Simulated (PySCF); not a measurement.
CHO2, charge +1, singlet, at a GFN2-xTB geometry. Base run: PySCF with B3LYP/6-31G.

PySCF was given this input:
```python
from pyscf import gto, scf, dft

mol = gto.Mole()
mol.atom = '''
    C    -0.006958    0.009851   -0.110372
    O    -0.023412   -0.021476    1.076341
    O     0.097713   -0.033874   -1.218766
    H    -0.552655    0.383700    1.801634
'''
mol.basis = '6-31g'
mol.charge = 1
mol.spin = 0
mol.verbose = 5
mol.build()

mf = dft.RKS(mol)
mf.xc = 'b3lyp'
mf.kernel()
```

Variants of this job, named by their change:

| change | ΔE vs base (eV) | <S^2> | SCF cycles |
|---|---|---|---|
| base | 0.00 | 0.000 | 9 |
| charge = 0; multiplicity = 2 | -5.42 | 0.754 | 12 |
| charge = 1; multiplicity = 3 | 7.95 | 2.015 | 11 |
| reference = unrestricted | 0.00 | 0.000 | 10 |
| charge = 2; multiplicity = 2; reference = restricted open-shell | 22.92 | 0.750 | 10 |
| charge = 1; multiplicity = 5 | 16.30 | 6.008 | 13 |
| charge = 2; multiplicity = 4; reference = restricted open-shell | 30.84 | 3.750 | 13 |
| charge = 2; multiplicity = 4 | 30.67 | 3.775 | 12 |
| charge = 3; multiplicity = 1 | ? | 0.000 | 9 |
| charge = 1; multiplicity = 3; reference = restricted open-shell | ? | 2.000 | 12 |
| charge = 2; multiplicity = 2 | ? | ? | 11 |
| charge = 1; multiplicity = 5; reference = restricted open-shell | 16.41 | 6.000 | 13 |
| charge = 0; multiplicity = 2; reference = restricted open-shell | ? | 0.750 | 11 |

Task: Some entries are withheld; supply them.

Result: 
- charge = 3; multiplicity = 1, ΔE vs base (eV): 57.73
- charge = 1; multiplicity = 3; reference = restricted open-shell, ΔE vs base (eV): 8.05
- charge = 2; multiplicity = 2, ΔE vs base (eV): 22.79
- charge = 2; multiplicity = 2, <S^2>: 0.777
- charge = 0; multiplicity = 2; reference = restricted open-shell, ΔE vs base (eV): -5.38

Open shells are given as the SCF converged; they aren't shown to be the lowest states, and a large step between rows can be another state.

All states are at the same geometry, so the differences are vertical. Another spin state of an ion may lie lower. Anions depend strongly on diffuse functions, and one that lies above the neutral species isn't bound at this level. A row whose <S^2> is well above S(S+1) is a mixture of spin states.
